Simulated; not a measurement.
**AlBH2 (triplet): the correlation ladder at distance B1–H3 = 2.192 Å, 6-31G**

How much of the correlation energy of AlBH2 (triplet) does each wave-function method recover here?

Program: an electronic-structure code, Gaussian basis. Level of theory: 6-31G, core rule «outside noble gas», up to 6 orbitals frozen. These are calculated values, not measurements.

Plan: UHF; CCSD(T) on ROHF; CCSD(T) on UHF; BCCD(T) on ROHF; CISD; CCSDT(Q) on ROHF; CCSDT(Q) on UHF; CASSCF and MRCISD+Q, 4 electrons in 4 orbitals; CASSCF and NEVPT2, 4 electrons in 4 orbitals; CASSCF and MRCISD+Q, 8 electrons in 10 orbitals; CASSCF and NEVPT2, 8 electrons in 10 orbitals; Full CI.

16 further runs of the same task are left out: 1 for a mislabelled method, 12 that didn't finish, 3 set aside as unsound or not needed.

## Step 1: The geometry

The geometry derives from a PBE0/def2-TZVP stationary point (not a proven minimum). One bond is set to the value named and the two fragments are kept rigid.

4 atoms, charge 0, spin multiplicity 3.

Atoms are counted from 1 here; the program's logs count them from 0.

Bond lengths: B1–Al2 2.058 Å, B1–H4 1.195 Å. Angles: Al2–B1–H4 115.6°.

## Step 2: UHF

The input, in.yaml:

```yaml
crystal:
  periodic: [false, false, false]
  atoms:
    - {symbol: B, position_ang: [0.000000, -0.022754, 1.357969]}
    - {symbol: Al, position_ang: [0.000000, -0.022754, -0.700308]}
    - {symbol: H, position_ang: [0.000000, 1.953538, 2.306194]}
    - {symbol: H, position_ang: [0.000000, -1.100366, 1.875007]}
basis:
  gaussian: {orbitals: 6-31G}
magnetization: {spin_polarized: true, initial_magnetization: 2}
hamiltonian: {xc: hf}
output: {orbitals: {seedname: orbitals}}
```

On the command line:

```console
$ dft run in.yaml --threads 1 --pin off --events-out ev --progress --plain --max-ram 2393MiB
```

After this run come: CCSD(T) on ROHF; CCSD(T) on UHF; BCCD(T) on ROHF; CISD; CCSDT(Q) on ROHF; CCSDT(Q) on UHF; CASSCF and MRCISD+Q, 4 electrons in 4 orbitals; CASSCF and NEVPT2, 4 electrons in 4 orbitals; CASSCF and MRCISD+Q, 8 electrons in 10 orbitals; CASSCF and NEVPT2, 8 electrons in 10 orbitals; Full CI.

Before running them: what should the planned runs give, taken together? Wanted: FCI below the RHF energy; RMP2 from FCI; UMP2 from FCI; RCCSD from FCI; RCCSD(T) from FCI; UCCSD(T) from FCI; RCCSDT(Q) from FCI; UCCSDT(Q) from FCI; NEVPT2 pair from FCI.

The runs gave:

```
                         quantity                                                                   value
         FCI below the RHF energy                                                              -3.7809 eV
                    RMP2 from FCI                                                           +130.1 kJ/mol
                    UMP2 from FCI                                                           +131.2 kJ/mol
                   RCCSD from FCI                                                            +22.6 kJ/mol
                RCCSD(T) from FCI                                                             +6.0 kJ/mol
                UCCSD(T) from FCI                                                            +10.0 kJ/mol
               RCCSDT(Q) from FCI                                                             +0.3 kJ/mol
               UCCSDT(Q) from FCI                                                              0.0 kJ/mol
             NEVPT2 pair from FCI                                                            +79.5 kJ/mol
           MRCISD+Q pair from FCI                                                             +5.8 kJ/mol
          NEVPT2 valence from FCI                                                            +19.8 kJ/mol
levels within 1 kcal/mol (43 meV)  RCCSDT, UCCSDT, RCCSDT(Q), UCCSDT(Q), MRCISD valence, MRCISD+Q valence
                    T1 diagnostic                                                                   0.061
   effectively unpaired electrons                                                                    2.32
```

RCCSD(T) misses by +6.0 kJ/mol, 1.6 % of the correlation energy. CCSD(T) misses by +6.0 kJ/mol on the restricted determinant and by +10.0 kJ/mol on the unrestricted one; the two need not hold the same state or core. The occupations show some static correlation. Of the multireference levels listed MRCISD+Q valence comes nearest in total energy (+1.2 kJ/mol), which doesn't show that its space is the better one. These misses are within one basis, not against nature; the frozen cores of restricted and unrestricted runs differ, which can shift their rows.

Run times: 12 timed runs behind this (inputs of 4 atoms) needed 0.57 to 91 s of wall time each (median 3 s), on one thread of Arm Neoverse V1. Of these: BCCD(T)/6-31G, 2.8 s; CCSD(T)/6-31G (2 runs), 2.9 to 3.2 s each; CCSDT(Q)/6-31G (2 runs), 6.5 s each. The times give a sense of scale, and aren't a controlled comparison. The hosts were shared, so the times are rough. The program was a development build.
